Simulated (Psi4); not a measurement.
# Si2H4 (SMILES [SiH][SiH3]): UMP2/cc-pVDZ-F12

What is the vertical triplet–singlet gap of Si2H4 at UMP2/cc-pVDZ-F12? Input form: a Python script.

The results are computed with Psi4 1.11.

## 1. Starting point

The species is Si2H4 (6 atoms), meant as a triplet with charge 0. SMILES: `[SiH][SiH3]`. Geometry: relaxed at GFN2-xTB.

Bond lengths: Si1–Si2 2.254 Å, Si1–H3 1.473 Å, Si2–H4 1.467 Å, Si2–H5 1.474 Å, Si2–H6 1.474 Å. Angles: Si1–Si2–H4 105.5°, Si1–Si2–H5 115.5°, Si1–Si2–H6 115.4°, Si2–Si1–H3 128.8°, H4–Si2–H5 107.9°, H4–Si2–H6 107.9°, H5–Si2–H6 104.3°.

## 2. A single-point energy at UMP2/cc-pVDZ-F12

File run.py:

```python
import psi4

psi4.set_memory('1600 MB')
psi4.set_num_threads(1)
psi4.set_output_file('run.log', False)

m = psi4.geometry("""
0 3
Si     0.60985241    -2.97798161     0.54301280
Si    -0.56716350     0.98883699    -0.46423012
H      2.69839663    -3.81312717     2.18406987
H     -2.75244279     0.71066930    -2.14674777
H      1.35100300     2.50451072    -1.79729962
H     -1.33966464     2.58707286     1.68121374
units au
symmetry c1
no_reorient
no_com
""")

options = {'basis': 'cc-pVDZ-F12', 'reference': 'uhf', 'scf_type': 'pk', 'mp2_type': 'conv'}
psi4.set_options(options)

e, wfn = psi4.energy('mp2', molecule=m, return_wfn=True)
print(f'total energy {e:.8f} hartree = {e * 27.211386:.5f} eV')
```

On the command line:

```console
$ python run.py
```

run.log:

```text
[...]
  Running in c1 symmetry.
[...]
  Nuclear repulsion =   76.540044277768700
[...]
  Multiplicity = 3
[...]
  Nalpha       = 17
  Nbeta        = 15
[...]
    Number of basis functions: 114
[...]
   @UHF iter   1:  -580.08685427350724   -6.00377e-01   2.10464e-03 ADIIS/DIIS
[...]
   @UHF iter  13:  -580.14467012471982   -6.59384e-12   5.31039e-09 DIIS
[...]
   @S^2 Observed:                2.014107289E+00
[...]
    Orbital Energies [Eh]
    ---------------------
    Alpha Occupied:
       1A    -68.789255     2A    -68.776395     3A     -6.141537
       4A     -6.127212     5A     -4.252877     6A     -4.250434
       7A     -4.241399     8A     -4.233770     9A     -4.232867
      10A     -4.232579    11A     -0.771873    12A     -0.670072
      13A     -0.502097    14A     -0.493394    15A     -0.462086
      16A     -0.357891    17A     -0.309021
    Alpha Virtual:
      18A      0.041016    19A      0.060219    20A      0.063286
      21A      0.064683    22A      0.075113    23A      0.079086
      24A      0.079694    25A      0.122269    26A      0.142740
[...]
  @UHF Final Energy:  -580.14467012471982
   => Energetics <=
    Nuclear Repulsion Energy =             76.5400442777687005
    One-Electron Energy =                -956.5901588467305601
    Two-Electron Energy =                 299.9054444442419936
    Total Energy =                       -580.1446701247198234
  UHF NO Occupations:
  HONO-2 :   15  A 1.9938537
  HONO-1 :   16  A 1.0000000
[...]
 Multipole Moments:
 ------------------------------------------------------------------------------------
     Multipole            Electronic (a.u.)      Nuclear  (a.u.)        Total (a.u.)
 ------------------------------------------------------------------------------------
 L = 1.  Multiply by 2.5417464519 to convert [e a0] to [Debye]
 Dipole X            :         -0.5071113            0.5549369            0.0478256
 Dipole Y            :         25.8134432          -25.8588990           -0.0454558
 Dipole Z            :         -0.9866169            1.0241937            0.0375769
 Magnitude           :                                                    0.0759311
[...]
	SCS-MP2 Total Energy (a.u.)        :  -580.61426699506524
	SOS-MP2 Total Energy (a.u.)        :  -580.57404759264898
	SCSN-MP2 Total Energy (a.u.)       :  -580.35702856947796
[...]
	SOS-PI-MP2 Total Energy (a.u.)     :  -580.64561050397049
[...]
	MP2 Total Energy (a.u.)            :  -580.62314288857647
[...]
```

The script printed:

```text
total energy -580.62314289 hartree = -15799.56046 eV
```

Run time: 24 s. Hardware: 1 thread of Intel Xeon Platinum 8488C (Sapphire Rapids), shared host; peak memory 0.9 GiB.

## 3. The singlet at the same level

File h4si2.xyz:

```xyz
6
H4Si2
Si     0.322720    -1.575880     0.287350
Si    -0.300130     0.523270    -0.245660
H      1.427930    -2.017820     1.155760
H     -1.456530     0.376070    -1.136010
H      0.714920     1.325330    -0.951090
H     -0.708920     1.369020     0.889660
```

File calc.py:

```python
import psi4

psi4.set_memory(1600000000)
psi4.set_num_threads(1)
psi4.set_output_file('run.log', False)

with open('h4si2.xyz') as f:
    atoms = ''.join(f.readlines()[2:])
geom = psi4.geometry('0 1\n' + atoms + 'symmetry c1\nno_reorient\nno_com')

psi4.set_options({
    'reference': 'uhf',
    'scf_type': 'pk',
    'mp2_type': 'conv',
})

E, wfn = psi4.energy("mp2/cc-pVDZ-F12", return_wfn=True)
print(f'mp2/cc-pVDZ-F12 energy: {E:.10f} Eh')
```

On the command line:

```console
$ python calc.py
```

run.log:

```text
[...]
  Running in c1 symmetry.
[...]
  Nuclear repulsion =   76.540044270488778
[...]
  Multiplicity = 1
[...]
  Nalpha       = 16
  Nbeta        = 16
[...]
    Number of basis functions: 114
[...]
   @UHF iter   1:  -580.07155564427717   -5.85077e-01   2.01820e-03 DIIS/ADIIS
[...]
   @UHF iter  11:  -580.11577611969437   -1.55751e-11   7.89148e-09 DIIS
[...]
   @S^2 Observed:                4.085620731E-14
[...]
    Orbital Energies [Eh]
    ---------------------
    Alpha Occupied:
       1A    -68.792733     2A    -68.770132     3A     -6.142357
       4A     -6.122823     5A     -4.245966     6A     -4.244562
       7A     -4.243485     8A     -4.229121     9A     -4.228667
      10A     -4.227802    11A     -0.754461    12A     -0.640177
      13A     -0.498718    14A     -0.487972    15A     -0.456719
      16A     -0.286085
    Alpha Virtual:
      17A     -0.012954    18A      0.042871    19A      0.059497
      20A      0.066335    21A      0.067419    22A      0.076499
      23A      0.083685    24A      0.083819    25A      0.130060
[...]
  @UHF Final Energy:  -580.11577611969437
   => Energetics <=
    Nuclear Repulsion Energy =             76.5400442704887780
    One-Electron Energy =                -956.5680839213007403
    Two-Electron Energy =                 299.9122635311175031
    Total Energy =                       -580.1157761196943738
  UHF NO Occupations:
  HONO-2 :   14  A 2.0000000
  HONO-1 :   15  A 2.0000000
[...]
 Multipole Moments:
 ------------------------------------------------------------------------------------
     Multipole            Electronic (a.u.)      Nuclear  (a.u.)        Total (a.u.)
 ------------------------------------------------------------------------------------
 L = 1.  Multiply by 2.5417464519 to convert [e a0] to [Debye]
 Dipole X            :         -0.2659851            0.5549370            0.2889518
 Dipole Y            :         26.1730362          -25.8588989            0.3141372
 Dipole Z            :         -0.8084297            1.0241938            0.2157641
 Magnitude           :                                                    0.4782567
[...]
	SCS-MP2 Total Energy (a.u.)        :  -580.61007442079540
	SOS-MP2 Total Energy (a.u.)        :  -580.57062985112907
	SCSN-MP2 Total Energy (a.u.)       :  -580.32404344753309
[...]
	SOS-PI-MP2 Total Energy (a.u.)     :  -580.64643880636822
[...]
	MP2 Total Energy (a.u.)            :  -580.61315460488913
[...]
```

Standard output:

```text
mp2/cc-pVDZ-F12 energy: -580.6131546049 Eh
```

It took 24 s on 1 thread of Intel Xeon Platinum 8488C (Sapphire Rapids), shared host; peak memory 0.9 GiB.

## 4. Results

At UMP2/cc-pVDZ-F12:

| quantity | value |
| --- | --- |
| triplet: total energy | -580.62314 Eh |
| triplet: HOMO energy (Hartree–Fock orbitals) (highest over α and β) | -8.41 eV |
| triplet: LUMO energy (Hartree–Fock orbitals) (lowest over α and β) | 0.44 eV |
| triplet: correlation energy | -478.5 mEh |
| triplet: ⟨S²⟩ of the reference determinant | 2.014 |
| singlet: total energy | -580.61315 Eh |
| singlet: HOMO energy (Hartree–Fock orbitals) | -7.78 eV |
| singlet: LUMO energy (Hartree–Fock orbitals) | -0.35 eV |
| singlet: HOMO–LUMO gap (Hartree–Fock orbitals) | 7.43 eV |
| singlet: correlation energy | -497.4 mEh |
| vertical energy of the singlet above the triplet | 0.272 eV |

**Reading.** At this shape the singlet lies 0.27 eV (6.3 kcal/mol) above the triplet.
